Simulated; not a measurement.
The first iterations of a band of AlClH₂ (4 atoms, charge 0, multiplicity 1).

Method: RKS revPBE-D4/def2-SVP.

```json
{
  "movable images": "5",
  "climbing image": "yes",
  "spring": "5.0 eV/Å²",
  "optimiser": "quadratic models (default)",
  "start path": "through a guess of the saddle point",
  "force threshold": "0.05 eV/Å",
  "iteration limit": "60",
  "end points": "relaxed"
}
```

Image 0:

```xyz
4
Properties=species:S:1:pos:R:3
Al 0.458 0.000 0.118
Cl 0.822 0.000 2.214
H 1.726 0.000 -0.845
H -1.060 0.000 -0.362
```

Image 6:

```xyz
4
Properties=species:S:1:pos:R:3
Al 0.074 0.000 -0.917
Cl 1.503 0.000 1.822
H 1.846 0.000 0.526
H -1.476 0.000 -0.307
```

| iteration | highest image above the first end (eV) | largest band force component (eV/Å) |
| --- | --- | --- |
| 1 | 3.313 | 4.297 |
| 2 | 2.799 | 2.033 |

Question: Does the band converge within its limit, and where does its top end?

Answer: The run converged. It ended after 8 iterations with the highest image 2.768 eV above the first end. A vibrational analysis at the climbing image gives one clearly imaginary mode, 636i cm⁻¹: a first-order saddle point. The orbitals stay closed-shell, which can raise the energy where a bond breaks towards radicals; this wasn't checked here.

Run time: 36 s on 1 thread of Arm Neoverse V1, with other jobs on the host, peak memory 0.092 GiB.
